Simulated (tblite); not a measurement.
Species: C5H7S (doublet state).
Numbering: `[CH2:1]=[C:2]1[CH2:3][CH:4]([S:5])[CH2:6]1` (hydrogens: H7, H8 on C1; H9, H10 on C3; H11 on C4; H12, H13 on C6)

Computed with GFN2-xTB (tblite): harmonic, unscaled wavenumbers at the GFN2-xTB geometry, gas phase. Against measured fundamentals such values can be off by several per cent, at times by over 20. Open shells enter through the occupations alone, without spin polarisation, and single modes of such species can be off by tens of per cent.

Harmonic wavenumbers (cm⁻¹): 50.2, 227.4, 298.6, 369.0, 383.9, 569.8, 639.3, 744.1, 852.5, 891.2, 915.3, 935.0, 999.1, 1001.1, 1028.2, 1032.0, 1089.3, 1158.5, 1195.8, 1201.3, 1221.2, 1224.9, 1404.2, 1435.3, 1443.2, 1779.4, 2956.1, 2987.5, 2990.4, 3000.6, 3001.9, 3102.9, 3128.4.

A = 8824, B = 1646, C = 1513 MHz; mass 99.027 u (most abundant isotopes); point group Cs, symmetry number 1; spin multiplicity 2.

Question: Zero-point energy?

Answer: Half the sum of the wavenumbers: 22629 cm⁻¹ = 270.70 kJ/mol.

Question: What is S at 500 K and 1 bar for an ideal gas of classical rigid rotors and harmonic oscillators?

Answer: Translation 176.91, rotation 119.77, vibration 102.26, spin (R ln 2) 5.76: S = 404.7 J/(mol K).

Question: And Cp and H(500 K) − H(0)?

Answer: Cp = 157.75 J/(mol K), of which vibrations give 124.49 (their classical limit is 33 R = 274.4); H(500 K) − H(0) = 45.19 kJ/mol without the zero-point energy, 28.56 from vibrations.

Question: Blend soft modes into free rotors: weight 1/[1 + (100 cm⁻¹/ν̃)⁴] for the oscillator and the rest for a rotor with moment μB/(μ + B), μ = h/(8π²ν), B = 10⁻⁴⁴ kg m². What vibrational entropy results?

Answer: 95.22 J/(mol K) in place of 102.26, which changes −T·S at 500 K by +3.52 kJ/mol.

Question: What must be added to the electronic energy to get the Gibbs energy at 500 K and 1 bar?

Answer: ZPE + [H(500 K) − H(0)] − T·S = 270.70 + 45.19 − 202.35 = 113.54 kJ/mol.

Hindered rotation and anharmonicity are outside this model.

The run took 0.27 s of wall time on one thread, Arm Neoverse V2 (aarch64), no GPU, shared host. This covers the Hessian and the dipole derivatives.
